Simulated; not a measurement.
# Ligand exchange: C2H3N + BH2(OH) → HOCN + BH2(CH3)

Species: C2H3N (acetonitrile) `CC#N`, singlet; BH2(OH), singlet; HOCN `N#CO`, singlet; BH2(CH3), singlet. The partners trade CH3 for OH: C–CH3 and B–OH bonds give way to C–OH and B–CH3.

Shapes, held fixed at every level: PBE0-D4/def2-TZVP. Programs: an electronic-structure code. The zero-point and thermal change to 298 K, harmonic and unscaled (PBE0-D4/def2-TZVP), is -7.5 kJ/mol.

```csv
level,kind,ΔH(298 K) (kJ/mol),less CCSD(T)/CBS estimate,core time (sum over the molecules)
HF/def2-TZVPP,Hartree–Fock,+215.6,-1.3,–
SPW92/def2-TZVPP,LDA,+199.9,-17.0,7.6 s
B3LYP-D4/def2-TZVPP,global hybrid,+209.8,-7.1,14 s
PBE0-D4/def2-TZVPP,global hybrid,+202.6,-14.3,11 s
wB97M-V/def2-TZVPP,range-separated hybrid,+211.3,-5.6,28 s
CCSD(T)/def2-SVP,coupled cluster or CI,+222.4,+5.5,6.5 s
CCSD(T)/CBS estimate,coupled cluster or CI,+216.9,0.0,5.1 min
```

The highest level, CCSD(T)/CBS estimate, gives ΔH(298 K) = +216.9 kJ/mol; the levels span +199.9 to +222.4. The column of differences is taken from that level and isn't an error. No measured value is set beside it here. The CBS estimate extrapolates MP2 from def2-TZVPP and def2-QZVPP and adds CCSD(T) − MP2 in the triple-zeta set, cores frozen. Core time is wall time times threads, on shared x86 and Arm servers, and rough.

Timing: 28 of the runs behind this (inputs of 4 to 7 atoms) needed 0.25 to 38 s of wall time each (median 2 s), on 2 to 4 threads of AMD EPYC 7R13 or Intel Xeon Platinum 8488C (where recorded). Some hosts were shared with other jobs. The program was a development build.
